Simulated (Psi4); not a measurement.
# BHCl2 (SMILES [H]B(Cl)Cl): DLPNO-MP2/cc-pVDZ (density fitting, density fitting for correlation, pno convergence tight, sweep point 3)

What is the energy change on altering one bond length of BHCl2 at DLPNO-MP2/cc-pVDZ (density fitting, density fitting for correlation, pno convergence tight, sweep point 3)? The job is set up through a Python script.

The calculation is run with Psi4 1.11.

## (1) Starting point

BHCl2 has 4 atoms, charge 0, and is taken as a singlet. SMILES: `[H]B(Cl)Cl`. Geometry: relaxed at GFN2-xTB.

Bond lengths: B1–Cl2 1.701 Å, B1–Cl3 1.702 Å, B1–H4 1.173 Å. Angles: Cl2–B1–Cl3 120.2°, Cl2–B1–H4 119.9°, Cl3–B1–H4 119.9°.

## (2) The energy at DLPNO-MP2/cc-pVDZ (density fitting, density fitting for correlation, pno convergence tight, sweep point 3)

bcl2h.py

```python
import psi4

psi4.set_memory('1600 MB')
psi4.set_num_threads(1)
psi4.core.set_output_file('run.log', False)

geom = psi4.geometry("""
0 1
B     -0.067270    -0.112350     0.001160
Cl     1.633390    -0.145760     0.012580
Cl    -0.893540     1.375320    -0.017490
H     -0.672580    -1.117210     0.003750
symmetry c1
""")

psi4.set_options({
    'basis': 'cc-pVDZ',
    'puream': True,
    'scf_type': 'df',
    'num_frozen_docc': 11,
    'pno_convergence': 'tight',
})

energy_value, wavefunction = psi4.energy("dlpno-mp2", return_wfn=True)
print('E =', round(energy_value, 9))
```

Started as:

```
$ python bcl2h.py
```

run.log, cut to the lines that bear on the results:

```text
[...]
  Running in c1 symmetry.
[...]
  Nuclear repulsion =  114.167853199314848
[...]
  Multiplicity = 1
[...]
  Nalpha       = 20
  Nbeta        = 20
[...]
    Number of basis functions: 55
[...]
   @DF-RHF iter   1:  -944.33438163506980   -2.08090e-01   2.58753e-03 DIIS/ADIIS
[...]
    Orbital Energies [Eh]
    ---------------------
    Doubly Occupied:
       1A   -104.844745     2A   -104.844616     3A    -10.575009
       4A    -10.574858     5A     -8.042223     6A     -8.042070
       7A     -8.039746     8A     -8.039596     9A     -8.039159
      10A     -8.039011    11A     -7.717061    12A     -1.161990
      13A     -1.113376    14A     -0.710888    15A     -0.605566
      16A     -0.584838    17A     -0.528597    18A     -0.472784
      19A     -0.461883    20A     -0.461377
[...]
  @DF-RHF Final Energy:  -944.35019575078672
   => Energetics <=
    Nuclear Repulsion Energy =            114.1678531993148482
    One-Electron Energy =               -1531.2373092706222906
    Two-Electron Energy =                 472.7192603205207888
    Total Energy =                       -944.3501957507867246
[...]
 Multipole Moments:
 ------------------------------------------------------------------------------------
     Multipole            Electronic (a.u.)      Nuclear  (a.u.)        Total (a.u.)
 ------------------------------------------------------------------------------------
 L = 1.  Multiply by 2.5417464519 to convert [e a0] to [Debye]
 Dipole X            :          0.5538801           -0.6925400           -0.1386599
 Dipole Y            :          0.9160512           -1.1500130           -0.2339619
 Dipole Z            :         -0.0017022            0.0034074            0.0017052
 Magnitude           :                                                    0.2719699
[...]
  @LMP2 iter   4:  -0.353241879538 -4.373e-07  8.417e-07
[...]
```

The script printed:

```text
E = -944.70343763
```

It took 2.8 s on 1 thread of Intel Xeon Platinum 8375C at 2.90GHz (Ice Lake), shared host; peak memory 0.26 GiB.

## (3) The distorted shape, same level

run.py

```python
import psi4

psi4.set_memory(1600000000)
psi4.set_num_threads(1)
psi4.core.set_output_file('output.dat', False)

molecule = psi4.geometry("""
B      0.053785     0.088611     0.000642
Cl     1.754445     0.055201     0.012062
Cl    -0.772485     1.576281    -0.018008
H     -0.672580    -1.117210     0.003750
symmetry c1
""")

psi4.set_options({
    'basis': 'cc-pVDZ',
    'puream': True,
    'scf_type': 'df',
    'num_frozen_docc': 11,
    'pno_convergence': 'tight',
})

E, wfn = psi4.energy('dlpno-mp2', return_wfn=True)
print(f'dlpno-mp2 energy: {E:.10f} Eh')
```

Started as:

```
$ python run.py
```

output.dat, cut to the lines that bear on the results:

```text
[...]
  Running in c1 symmetry.
[...]
  Nuclear repulsion =  113.276910882164159
[...]
  Multiplicity = 1
[...]
  Nalpha       = 20
  Nbeta        = 20
[...]
    Number of basis functions: 55
[...]
   @DF-RHF iter   1:  -944.31589523471371   -2.58194e-01   2.78475e-03 DIIS/ADIIS
[...]
    Orbital Energies [Eh]
    ---------------------
    Doubly Occupied:
       1A   -104.850211     2A   -104.850080     3A    -10.580318
       4A    -10.580165     5A     -8.047538     6A     -8.047383
       7A     -8.045009     8A     -8.044857     9A     -8.044435
      10A     -8.044285    11A     -7.739445    12A     -1.166488
      13A     -1.118151    14A     -0.697076    15A     -0.589703
      16A     -0.582167    17A     -0.532915    18A     -0.476846
      19A     -0.465234    20A     -0.446734
[...]
  @DF-RHF Final Energy:  -944.33314955302683
   => Energetics <=
    Nuclear Repulsion Energy =            113.2769108821641595
    One-Electron Energy =               -1529.3220414729205459
    Two-Electron Energy =                 471.7119810377295721
    Total Energy =                       -944.3331495530267148
[...]
 Multipole Moments:
 ------------------------------------------------------------------------------------
     Multipole            Electronic (a.u.)      Nuclear  (a.u.)        Total (a.u.)
 ------------------------------------------------------------------------------------
 L = 1.  Multiply by 2.5417464519 to convert [e a0] to [Debye]
 Dipole X            :          0.7461960           -0.8087750           -0.0625790
 Dipole Y            :          1.2354081           -1.3429724           -0.1075644
 Dipole Z            :         -0.0026870            0.0039048            0.0012178
 Magnitude           :                                                    0.1244496
[...]
  @LMP2 iter   4:  -0.355761073405 -4.450e-07  8.364e-07
[...]
```

The script printed:

```text
dlpno-mp2 energy: -944.6889106264 Eh
```

Run time: 2.6 s. Hardware: 1 thread of Intel Xeon Platinum 8375C at 2.90GHz (Ice Lake), shared host; peak memory 0.25 GiB.

## (4) Results

Level: DLPNO-MP2/cc-pVDZ (density fitting, density fitting for correlation, pno convergence tight, sweep point 3), 11 core orbitals frozen.

| quantity | value |
| --- | --- |
| first shape: total energy | -944.70344 Eh |
| first shape: HOMO energy (Hartree–Fock orbitals) | -12.55 eV |
| first shape: LUMO energy (Hartree–Fock orbitals) | 2.31 eV |
| first shape: HOMO–LUMO gap (Hartree–Fock orbitals) | 14.87 eV |
| first shape: correlation energy (11 core orbitals frozen) | -353.2 mEh |
| distorted shape: total energy | -944.68891 Eh |
| distorted shape: HOMO energy (Hartree–Fock orbitals) | -12.16 eV |
| distorted shape: LUMO energy (Hartree–Fock orbitals) | 2.25 eV |
| distorted shape: HOMO–LUMO gap (Hartree–Fock orbitals) | 14.40 eV |
| distorted shape: correlation energy (11 core orbitals frozen) | -355.8 mEh |
| energy change with the B1–H4 bond stretched from 1.173 to 1.408 Å | 0.395 eV |

**Reading.** With the B1–H4 bond stretched from 1.173 to 1.408 Å the energy rises by 0.40 eV (38.1 kJ/mol). The first shape isn't relaxed at this level, so the change isn't measured from a minimum.
